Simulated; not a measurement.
Reaction: Cl2 (molecular chlorine, SMILES ClCl) → Cl2+ (parent SMILES ClCl, doublet) + e-
Each species at its own B3LYP-D3(BJ)/def2-TZVP minimum.

Total energies in hartree. Open shells are spin-unrestricted; no spin-orbit coupling. Cores are frozen in correlated methods. No relativity.

```csv
species,HF/cc-pV(T+d)Z,CCSD(T)/cc-pV(T+d)Z,HF/cc-pV(Q+d)Z,CCSD(T)/cc-pV(Q+d)Z,CCSDT(Q)/cc-pV(T+d)Z
"1: Cl2 (molecular chlorine, SMILES ClCl)",-919.00055,-919.43198,-919.00825,-919.47931,-919.43393
"2: Cl2+ (parent SMILES ClCl, doublet)",-918.60131,-919.01533,-918.60997,-919.05792,-919.01788
```

**Question.** Work out the adiabatic ionisation energy (0 K, harmonic B3LYP-D3(BJ) zero-point energies) in eV: take Hartree-Fock from cc-pV(Q+d)Z, extrapolate the CCSD(T) correlation energy as X^-3 (X = 3, 4), and add CCSDT(Q) - CCSD(T) in cc-pV(T+d)Z. The further terms named in the bracket sum to +0.00021 hartree. 1 hartree = 27.211 eV.

**Answer.** 
Species 1: correlation (64·(-0.47106) - 27·(-0.43143))/37 = -0.49998; step -0.00195; E1 = -919.00825 + (-0.49998) + (-0.00195) = -919.51018
Species 2: correlation (64·(-0.44795) - 27·(-0.41402))/37 = -0.47271; step -0.00255; E2 = -918.60997 + (-0.47271) + (-0.00255) = -919.08523
-1·E1 +1·E2 +0.00021 = 0.42516 hartree = 11.57 eV. Measured: 11.48 eV (CCCBDB table in ASE). The composite differs from it by +0.09 eV; core, relativistic and spin-orbit terms are not in it.
